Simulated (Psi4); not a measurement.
**M06-2X/aug-pcseg-3 (density fitting, sweep point 4) run of C3H4 (cyclopropene)**

What is the vertical ionisation energy of C3H4 (cyclopropene) at M06-2X/aug-pcseg-3 (density fitting, sweep point 4)? 

Program for the calculation: Psi4 1.11.

## Step 1: The structure to begin with

C3H4: 7 atoms, total charge 0, spin state singlet. SMILES: `C1=CC1`. The shape is that of a PBE0-D4/def2-TZVP optimisation.

Bond lengths: C1–C2 1.287 Å, C1–C3 1.498 Å, C2–C3 1.498 Å, C1–H4 1.076 Å, C2–H5 1.076 Å, C3–H6 1.091 Å, C3–H7 1.091 Å. Some angles: C1–C2–C3 64.6°, C2–C1–C3 64.6°, C1–C3–C2 50.9°, C1–C2–H5 149.8°, C3–C2–H5 145.6°, C2–C1–H4 149.8°, C3–C1–H4 145.6°, C1–C3–H6 119.6°, C1–C3–H7 119.6°, C2–C3–H6 119.6°.

## Step 2: A single-point energy at M06-2X/aug-pcseg-3 (density fitting, sweep point 4)

Input file calc.dat:

```
memory 1600 MB

molecule molecule1 {
  0 1
  C     -0.752090    -0.248530    -0.376670
  C      0.214970     0.558440    -0.641260
  C      0.341100    -0.196810     0.646440
  H     -1.695090    -0.691520    -0.647080
  H      0.670660     1.282600    -1.294370
  H      0.170440     0.318020     1.592540
  H      1.050010    -1.022200     0.720390
  symmetry c1
}

set {
  basis                aug-pcseg-3
  reference            rks
  puream               true
  scf_type             df
  dft_radial_points    99
  dft_spherical_points 590
}

energy('m06-2x')
print_variables()
```

The run is started by

```console
$ psi4 -i calc.dat -o calc.out -n 1
```

calc.out:

```text
[...]
  Running in c1 symmetry.
[...]
  Nuclear repulsion =   64.112493711741223
[...]
  Multiplicity = 1
[...]
  Nalpha       = 11
  Nbeta        = 11
[...]
    Number of basis functions: 451
[...]
   @DF-RKS iter   1:  -116.37874615114475   -2.32998e-01   1.58869e-03 DIIS/ADIIS
[...]
   @DF-RKS iter   7:  -116.62125210289054   -3.17955e-07   1.61190e-07 DIIS
[...]
    Orbital Energies [Eh]
    ---------------------
    Doubly Occupied:
       1A    -10.554693     2A    -10.553107     3A    -10.548006
       4A     -0.972293     5A     -0.685403     6A     -0.644538
       7A     -0.575408     8A     -0.508730     9A     -0.411054
      10A     -0.354439    11A     -0.312224
[...]
  @DF-RKS Final Energy:  -116.62125210289054
   => Energetics <=
    Nuclear Repulsion Energy =             64.1124937117412230
    One-Electron Energy =                -282.1919512000903296
    Two-Electron Energy =                 110.0020054103213170
    DFT Exchange-Correlation Energy =      -8.5438000248627439
    Empirical Dispersion Energy =           0.0000000000000000
    VV10 Nonlocal Energy =                  0.0000000000000000
    Total Energy =                       -116.6212521028905371
[...]
 Multipole Moments:
 ------------------------------------------------------------------------------------
     Multipole            Electronic (a.u.)      Nuclear  (a.u.)        Total (a.u.)
 ------------------------------------------------------------------------------------
 L = 1.  Multiply by 2.5417464519 to convert [e a0] to [Debye]
 Dipole X            :         -0.4732684            0.3856001           -0.0876683
 Dipole Y            :          0.2730705           -0.2224843            0.0505862
 Dipole Z            :         -0.8969108            0.7307669           -0.1661440
 Magnitude           :                                                    0.1945470
[...]
```

Run time: 7.2 min. Hardware: 1 thread of Intel Xeon at 2.70GHz, shared host; peak memory 1.4 GiB.

## Step 3: The doublet cation at the same level

Input file input.in:

```
memory 1.6 GB

molecule system {
  1 2
  C     -0.752090    -0.248530    -0.376670
  C      0.214970     0.558440    -0.641260
  C      0.341100    -0.196810     0.646440
  H     -1.695090    -0.691520    -0.647080
  H      0.670660     1.282600    -1.294370
  H      0.170440     0.318020     1.592540
  H      1.050010    -1.022200     0.720390
  units angstrom
  symmetry c1
}

set {
  basis                aug-pcseg-3
  reference            uks
  puream               true
  scf_type             df
  dft_radial_points    99
  dft_spherical_points 590
  maxiter              100
}

energy_value = energy('m06-2x')
```

The run is started by

```console
$ psi4 input.in input.out -n 1
```

input.out:

```text
[...]
  Running in c1 symmetry.
[...]
  Nuclear repulsion =   64.112493711741223
[...]
  Multiplicity = 2
[...]
  Nalpha       = 11
  Nbeta        = 10
[...]
    Number of basis functions: 451
[...]
   @DF-UKS iter   1:  -116.15276709105359   -7.01888e-03   1.08192e-03 DIIS/ADIIS
[...]
   @DF-UKS iter   8:  -116.25818271935712   -9.15151e-07   3.55034e-07 DIIS
[...]
   @S^2 Observed:                7.536791437E-01
[...]
    Orbital Energies [Eh]
    ---------------------
    Alpha Occupied:
       1A    -10.880546     2A    -10.878906     3A    -10.826575
       4A     -1.292930     5A     -0.979406     6A     -0.929678
       7A     -0.862186     8A     -0.806281     9A     -0.715176
      10A     -0.635765    11A     -0.625068
    Alpha Virtual:
      12A     -0.250591    13A     -0.146017    14A     -0.133676
      15A     -0.133250    16A     -0.122248    17A     -0.100182
      18A     -0.083134    19A     -0.081564    20A     -0.077612
      21A     -0.075549    22A     -0.067136    23A     -0.049444
      24A     -0.045686    25A     -0.042370    26A     -0.041065
[...]
  @DF-UKS Final Energy:  -116.25818271935712
   => Energetics <=
    Nuclear Repulsion Energy =             64.1124937117412230
    One-Electron Energy =                -275.7356422172310317
    Two-Electron Energy =                 103.7411606803447341
    DFT Exchange-Correlation Energy =      -8.3761948942120483
    Empirical Dispersion Energy =           0.0000000000000000
    VV10 Nonlocal Energy =                  0.0000000000000000
    Total Energy =                       -116.2581827193571229
[...]
 Multipole Moments:
 ------------------------------------------------------------------------------------
     Multipole            Electronic (a.u.)      Nuclear  (a.u.)        Total (a.u.)
 ------------------------------------------------------------------------------------
 L = 1.  Multiply by 2.5417464519 to convert [e a0] to [Debye]
 Dipole X            :         -0.4630820            0.3856001           -0.0774819
 Dipole Y            :          0.2671896           -0.2224843            0.0447054
 Dipole Z            :         -0.8776109            0.7307669           -0.1468440
 Magnitude           :                                                    0.1719453
[...]
```

It took 13 min on 1 thread of Intel Xeon at 2.70GHz, shared host; peak memory 1.4 GiB.

## Step 4: Outcome

Level: M06-2X/aug-pcseg-3 (density fitting, sweep point 4).

| quantity | value |
| --- | --- |
| singlet C3H4: total energy | -116.62125 Eh |
| singlet C3H4: dipole moment | 0.49 D |
| singlet C3H4: HOMO energy | -8.50 eV |
| singlet C3H4: LUMO energy | -0.06 eV |
| singlet C3H4: HOMO–LUMO gap | 8.43 eV |
| doublet cation: total energy | -116.25818 Eh |
| doublet cation: HOMO energy (highest over α and β) | -17.01 eV |
| doublet cation: LUMO energy (lowest over α and β) | -11.08 eV |
| doublet cation: ⟨S²⟩ | 0.754 |
| vertical ionisation energy (to the doublet cation) | 9.880 eV |

Removing an electron at fixed nuclei costs 9.88 eV (228 kcal/mol). The negative HOMO energy of the first species, 8.50 eV, lies 1.38 eV below that difference.
